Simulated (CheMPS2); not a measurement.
# A workflow on HOF (hypofluorous acid)

We compute the vertical excitations (singlet HOF, DMRG-CASSCF(10,9)/cc-pVDZ), then the energy (singlet HOF, DMRG-CASSCF(10,9)/cc-pVDZ), then the energy (triplet HOF, DMRG-CASSCF(10,9)/cc-pVDZ) of FHO. 

The results are computed with CheMPS2 1.8.12.

**1. The molecule**

The species is HOF (3 atoms), meant as a singlet with charge 0. SMILES: `OF`. Geometry: relaxed at GFN2-xTB.

Bond lengths: O1–F2 1.386 Å, O1–H3 0.971 Å. Angles: F2–O1–H3 102.3°.

**2. The excited states at DMRG-CASSCF(10,9)/cc-pVDZ (active rotation N, root 2) (run 1)**

The input, integrals.py:

```python
from pyscf import ao2mo, gto, mcscf, scf
from pyscf.tools import fcidump

mol = gto.M(atom="""
O      0.414430    -0.197140     0.208800
F     -0.212000     1.020440    -0.004820
H     -0.202430    -0.823300    -0.203980
""", basis="cc-pvdz", verbose=3, max_memory=2000)
print("basis functions: %d" % (mol.nao))
mf = scf.RHF(mol)
mf.conv_tol = 1e-10
mf.max_cycle = 200
mf.kernel()
if not mf.converged:
    mf = mf.newton().run(mf.mo_coeff, mf.mo_occ)
print("E(HF): %.10f" % (mf.e_tot))
# natural orbitals of a stable UHF solution
uhf = scf.UHF(mol).run()
uhf.kernel(uhf.make_rdm1(uhf.stability()[0], uhf.mo_occ))
occ_no, mo = mcscf.addons.make_natural_orbitals(uhf)
mf.mo_coeff = mo
# write the integrals of the correlated orbitals
cas = mcscf.CASCI(mf, 31, 14)
h1, ecore = cas.get_h1eff()
fcidump.from_integrals("FCIDUMP", h1, cas.get_h2eff(), 31, 14, nuc=ecore, ms=0)
```

The input, dmrg.input:

```
FCIDUMP = FCIDUMP
GROUP = 0
MULTIPLICITY = 1
NELECTRONS = 14
IRREP = 0
EXCITATION = 1
SWEEP_STATES = 150, 200, 200
SWEEP_ENERGY_CONV = 1e-04, 1e-04, 1e-06
SWEEP_MAX_SWEEPS = 3, 4, 6
SWEEP_NOISE_PREFAC = 0.05, 0.005, 0.0
SWEEP_DVDSON_RTOL = 1e-04, 1e-04, 1e-05
NOCC = 2
NACT = 9
NVIR = 20
SCF_STATE_AVG = TRUE
SCF_GRAD_THR = 1e-5
SCF_MAX_ITER = 40
SCF_DIIS_THR = 1e-2
SCF_ACTIVE_SPACE = N
PRINT_CORR = FALSE
TMP_FOLDER = .
```

On the command line:

```bash
$ python integrals.py && chemps2 --file=dmrg.input
```

Log:

```text
$ python integrals.py
basis functions: 33
converged SCF energy = -174.746622488837
E(HF): -174.7466224888
converged SCF energy = -174.746622488783  <S^2> = 9.9580078e-10  2S+1 = 1
<class 'pyscf.scf.uhf.UHF'> wavefunction is stable in the internal stability analysis
converged SCF energy = -174.746622488812  <S^2> = 6.3051253e-10  2S+1 = 1

$ chemps2 --file=dmrg.input

Running chemps2 version 1.8.12 () with the following options:

   FCIDUMP            = FCIDUMP
   GROUP              = c1
   MULTIPLICITY       = 1
   NELECTRONS         = 14
   IRREP              = A
   EXCITATION         = 1
   SWEEP_STATES       = [ 150 ; 200 ; 200 ]
   SWEEP_ENERGY_CONV  = [ 0.0001 ; 0.0001 ; 1e-06 ]
   SWEEP_MAX_SWEEPS   = [ 3 ; 4 ; 6 ]
   SWEEP_NOISE_PREFAC = [ 0.05 ; 0.005 ; 0 ]
   SWEEP_DVDSON_RTOL  = [ 0.0001 ; 0.0001 ; 1e-05 ]
   NOCC               = [ 2 ]
   NACT               = [ 9 ]
   NVIR               = [ 20 ]
   SCF_STATE_AVG      = TRUE
   SCF_DIIS_THR       = 0.01
   SCF_GRAD_THR       = 1e-05
   SCF_MAX_ITER       = 40
   SCF_ACTIVE_SPACE   = N : natural orbitals
   SCF_MOLDEN         =
   CASPT2_CALC        = FALSE
   CASPT2_ORBS        = A : as specified in SCF_ACTIVE_SPACE
   CASPT2_IPEA        = 0
   CASPT2_IMAG        = 0
   CASPT2_CHECKPT     = FALSE
   CASPT2_CUMUL       = FALSE
   PRINT_CORR         = FALSE
   TMP_FOLDER         = .

CheMPS2::Hamiltonian : Reading FCIDUMP file FCIDUMP
CheMPS2::Hamiltonian : Finished reading FCIDUMP file FCIDUMP
NORB  = [ 31 ]
NOCC  = [ 2 ]
NDMRG = [ 9 ]
NVIRT = [ 20 ]
DMRGSCF::setupStart : Number of variables in the x-matrix = 238

   CheMPS2: a spin-adapted implementation of DMRG for ab initio quantum chemistry

   Stats: nIt(DAVIDSON) = 14
Energy at sites (7, 8) is -170.747669370727
   Stats: nIt(DAVIDSON) = 18
Energy at sites (6, 7) is -173.369739243871
   Stats: nIt(DAVIDSON) = 19
Energy at sites (5, 6) is -174.801066700758
   Stats: nIt(DAVIDSON) = 11
Energy at sites (4, 5) is -174.829045979778
   Stats: nIt(DAVIDSON) = 1
Energy at sites (3, 4) is -174.829045979778
   Stats: nIt(DAVIDSON) = 1
Energy at sites (2, 3) is -174.829045979778
   Stats: nIt(DAVIDSON) = 1
Energy at sites (1, 2) is -174.829045979778
******************************************************************
***  Information on left sweep 0 of instruction 0:
***     Elapsed wall time        = 0.56331 seconds
***     Minimum energy           = -174.829045979778
***     Maximum discarded weight = 0
******************************************************************
   Stats: nIt(DAVIDSON) = 1
Energy at sites (0, 1) is -174.829045979778
   Stats: nIt(DAVIDSON) = 1
Energy at sites (1, 2) is -174.829045979778
   Stats: nIt(DAVIDSON) = 1
Energy at sites (2, 3) is -174.829045979778
   Stats: nIt(DAVIDSON) = 1
Energy at sites (3, 4) is -174.829045979778
   Stats: nIt(DAVIDSON) = 1
Energy at sites (4, 5) is -174.829045979778
   Stats: nIt(DAVIDSON) = 1
Energy at sites (5, 6) is -174.829045979778
   Stats: nIt(DAVIDSON) = 1
Energy at sites (6, 7) is -174.829045979778
******************************************************************
***  Information on right sweep 0 of instruction 0:
***     Elapsed wall time        = 0.108156 seconds
***     Minimum energy           = -174.829045979778
***     Maximum discarded weight = 0
***     Energy difference with respect to previous leftright sweep = 174.829045979778
******************************************************************
[... 7 site updates ...]
******************************************************************
***  Information on left sweep 1 of instruction 0:
***     Elapsed wall time        = 0.107901 seconds
***     Minimum energy           = -174.829045979778
***     Maximum discarded weight = 0
******************************************************************
[... 7 site updates ...]
******************************************************************
***  Information on right sweep 1 of instruction 0:
***     Elapsed wall time        = 0.108059 seconds
***     Minimum energy           = -174.829045979778
***     Maximum discarded weight = 0
***     Energy difference with respect to previous leftright sweep = 2.8421709430404e-14
******************************************************************
***  Information on completed instruction 0:
***     The reduced virtual dimension DSU(2)               = 150
***     The total number of reduced MPS variables          = 9216
***     Minimum energy encountered during all instructions = -174.829045979778
***     Minimum energy encountered during the last sweep   = -174.829045979778
***     Maximum discarded weight during the last sweep     = 0
******************************************************************
[... 7 site updates ...]
******************************************************************
***  Information on left sweep 0 of instruction 1:
***     Elapsed wall time        = 0.108731 seconds
***     Minimum energy           = -174.829045979778
***     Maximum discarded weight = 0
[... 14 lines left out ...]
***     Maximum discarded weight during the last sweep     = 0
[... 12 lines left out ...]
***     Minimum energy           = -174.829045980299
[... 33 lines left out ...]
***     Maximum discarded weight during the last sweep     = 0
[... 35 lines left out ...]
DMRGSCF::solve : Rotated the active space to natural orbitals, sorted according to the NOON.
[... 31 lines left out ...]
***     Maximum discarded weight during the last sweep     = 0
[... 42 lines left out ...]
***     Maximum discarded weight during the last sweep     = 0
[... 40 lines left out ...]
***     Maximum discarded weight during the last sweep     = 0
[... 42 lines left out ...]
***     Maximum discarded weight during the last sweep     = 0
[... 40 lines left out ...]
***     Maximum discarded weight during the last sweep     = 0
[... 42 lines left out ...]
***     Maximum discarded weight during the last sweep     = 0
[... 35 lines left out ...]
DMRGSCF::solve : Rotated the active space to natural orbitals, sorted according to the NOON.
[... 31 lines left out ...]
***     Maximum discarded weight during the last sweep     = 0
[... 42 lines left out ...]
***     Maximum discarded weight during the last sweep     = 0
[... 40 lines left out ...]
***     Maximum discarded weight during the last sweep     = 0
[... 42 lines left out ...]
***     Maximum discarded weight during the last sweep     = 0
[... 40 lines left out ...]
***     Maximum discarded weight during the last sweep     = 0
[... 42 lines left out ...]
***     Maximum discarded weight during the last sweep     = 0
[... 35 lines left out ...]
DMRGSCF::solve : Rotated the active space to natural orbitals, sorted according to the NOON.
[... 31 lines left out ...]
***     Maximum discarded weight during the last sweep     = 0
[... 42 lines left out ...]
***     Maximum discarded weight during the last sweep     = 0
[... 40 lines left out ...]
***     Maximum discarded weight during the last sweep     = 0
[... 42 lines left out ...]
***     Maximum discarded weight during the last sweep     = 0
[... 40 lines left out ...]
***     Maximum discarded weight during the last sweep     = 0
[... 42 lines left out ...]
***     Maximum discarded weight during the last sweep     = 0
[... 35 lines left out ...]
DMRGSCF::solve : Rotated the active space to natural orbitals, sorted according to the NOON.
[... 31 lines left out ...]
***     Maximum discarded weight during the last sweep     = 0
[... 42 lines left out ...]
***     Maximum discarded weight during the last sweep     = 0
[... 40 lines left out ...]
***     Maximum discarded weight during the last sweep     = 0
[... 42 lines left out ...]
***     Maximum discarded weight during the last sweep     = 0
[... 40 lines left out ...]
***     Maximum discarded weight during the last sweep     = 0
[... 42 lines left out ...]
***     Maximum discarded weight during the last sweep     = 0
[... 35 lines left out ...]
DMRGSCF::solve : Rotated the active space to natural orbitals, sorted according to the NOON.
[... 31 lines left out ...]
***     Maximum discarded weight during the last sweep     = 0
[... 42 lines left out ...]
***     Maximum discarded weight during the last sweep     = 0
[... 40 lines left out ...]
***     Maximum discarded weight during the last sweep     = 0
[... 42 lines left out ...]
***     Maximum discarded weight during the last sweep     = 0
[... 40 lines left out ...]
***     Maximum discarded weight during the last sweep     = 0
[... 42 lines left out ...]
***     Maximum discarded weight during the last sweep     = 0
[... 35 lines left out ...]
DMRGSCF::solve : Rotated the active space to natural orbitals, sorted according to the NOON.
[... 34 lines left out ...]
***     Maximum discarded weight during the last sweep     = 0
[... 42 lines left out ...]
***     Maximum discarded weight during the last sweep     = 0
[... 51 lines left out ...]
***     Maximum discarded weight during the last sweep     = 0
[... 42 lines left out ...]
***     Maximum discarded weight during the last sweep     = 0
[... 24 lines left out ...]
   CheMPS2: a spin-adapted implementation of DMRG for ab initio quantum chemistry

[... 4 sweeps ...]
******************************************************************
***  Information on completed instruction 0:
***     The reduced virtual dimension DSU(2)               = 150
***     The total number of reduced MPS variables          = 9216
***     Minimum energy encountered during all instructions = -174.876736243604
***     Minimum energy encountered during the last sweep   = -174.876736243604
***     Maximum discarded weight during the last sweep     = 0
******************************************************************
[... 2 sweeps ...]
******************************************************************
***  Information on completed instruction 1:
***     The reduced virtual dimension DSU(2)               = 200
***     The total number of reduced MPS variables          = 9216
***     Minimum energy encountered during all instructions = -174.876736243604
***     Minimum energy encountered during the last sweep   = -174.876736243604
***     Maximum discarded weight during the last sweep     = 0
******************************************************************
[... 2 sweeps ...]
******************************************************************
***  Information on completed instruction 2:
***     The reduced virtual dimension DSU(2)               = 200
***     The total number of reduced MPS variables          = 9216
***     Minimum energy encountered during all instructions = -174.876736244512
***     Minimum energy encountered during the last sweep   = -174.876736244512
***     Maximum discarded weight during the last sweep     = 0
******************************************************************
********************************************
***  2-RDM and Correlations calculation  ***
********************************************
   N(N-1)                     = 90
   Double trace of DMRG 2-RDM = 90
   Econst + 0.5 * trace(2DM-A * Ham) = -174.876736244512
   NOON of irrep A = [ 1.99708801738874 , 1.98768873906999 , 1.98606972527873 , 1.97628481615955 , 1.93206076302431 , 0.0724744531891182 , 0.0226519802605927 , 0.0131662339879072 , 0.012515271641045 ].
   Single-orbital entropies (Hamiltonian index order is used!) = [ 0.0661504358253195 , 0.0897397700727838 , 0.0375076796820051 , 0.197615988744173 , 0.0599398109887986 , 0.205826569862979 , 0.0809089239351779 , 0.0670488332677638 , 0.0726024194370414 ].
   Idistance(0) = 0.844515337150599
   Idistance(1) = 2.85702117119409
   Idistance(2) = 12.7413789033118
***************************************************
***  Timing information 2-RDM and Correlations  ***
***************************************************
***     Elapsed wall time        = 0.110042 seconds
***************************************************
[... 4 sweeps ...]
******************************************************************
***  Information on completed instruction 0:
***     The reduced virtual dimension DSU(2)               = 150
***     The total number of reduced MPS variables          = 9216
***     Minimum energy encountered during all instructions = -174.63044614491
***     Minimum energy encountered during the last sweep   = -174.63044614491
***     Maximum discarded weight during the last sweep     = 0
******************************************************************
[... 7 site updates ...]
******************************************************************
***  Information on left sweep 0 of instruction 1:
***     Elapsed wall time        = 0.114366 seconds
***     Minimum energy           = -174.63044614491
***     Maximum discarded weight = 0
***     The overlap < 1 | 0 > = -3.49715573361151e-08
******************************************************************
[... 7 site updates ...]
******************************************************************
***  Information on right sweep 0 of instruction 1:
***     Elapsed wall time        = 0.114227 seconds
***     Minimum energy           = -174.63044614491
***     Maximum discarded weight = 0
***     Energy difference with respect to previous leftright sweep = 0
***     The overlap < 1 | 0 > = -3.49715573403706e-08
******************************************************************
***  Information on completed instruction 1:
***     The reduced virtual dimension DSU(2)               = 200
***     The total number of reduced MPS variables          = 9216
***     Minimum energy encountered during all instructions = -174.63044614491
***     Minimum energy encountered during the last sweep   = -174.63044614491
***     Maximum discarded weight during the last sweep     = 0
******************************************************************
[... 7 site updates ...]
******************************************************************
***  Information on left sweep 0 of instruction 2:
***     Elapsed wall time        = 0.207748 seconds
***     Minimum energy           = -174.630446146614
***     Maximum discarded weight = 0
***     The overlap < 1 | 0 > = -1.92358770499319e-09
******************************************************************
[... 7 site updates ...]
******************************************************************
***  Information on right sweep 0 of instruction 2:
***     Elapsed wall time        = 0.114367 seconds
***     Minimum energy           = -174.630446146614
***     Maximum discarded weight = 0
***     Energy difference with respect to previous leftright sweep = 1.70393832377158e-09
***     The overlap < 1 | 0 > = -1.92358770340416e-09
******************************************************************
***  Information on completed instruction 2:
***     The reduced virtual dimension DSU(2)               = 200
***     The total number of reduced MPS variables          = 9216
***     Minimum energy encountered during all instructions = -174.630446146614
***     Minimum energy encountered during the last sweep   = -174.630446146614
***     Maximum discarded weight during the last sweep     = 0
******************************************************************
********************************************
***  2-RDM and Correlations calculation  ***
********************************************
   N(N-1)                     = 90
   Double trace of DMRG 2-RDM = 89.9999999999999
   Econst + 0.5 * trace(2DM-A * Ham) = -174.630446146614
   NOON of irrep A = [ 1.98840571562065 , 1.97657493613233 , 1.94795551493512 , 1.94066721844628 , 1.05343411225919 , 1.04721574578865 , 0.0232389818576596 , 0.0124210543851781 , 0.0100867205749401 ].
   Single-orbital entropies (Hamiltonian index order is used!) = [ 0.0629784554364915 , 0.0904728724162894 , 0.267269132446463 , 0.242888255770538 , 0.87312798116407 , 0.863828422665488 , 0.083237152091049 , 0.0655966721665749 , 0.0595824296374821 ].
   Idistance(0) = 2.71514624111007
   Idistance(1) = 4.7628273866398
   Idistance(2) = 14.2678368458065
***************************************************
***  Timing information 2-RDM and Correlations  ***
***************************************************
***     Elapsed wall time        = 0.111286 seconds
***************************************************
DMRGSCF::construct_gradient : Norm of the gradient = 9.35702524472529e-06
DMRGSCF::augmentedHessianNR : Augmented Hessian update found with 19 Davidson iterations.
DMRGSCF::augmentedHessianNR : Norm of the update = 9.0984797880595e-05
Info on system( rm CheMPS2_DIIS.h5 ) = 0
```

Run time: 69 s. Hardware: 1 thread of Arm Neoverse V1, shared host; peak memory 0.12 GiB.

[end of part 1 of 3]
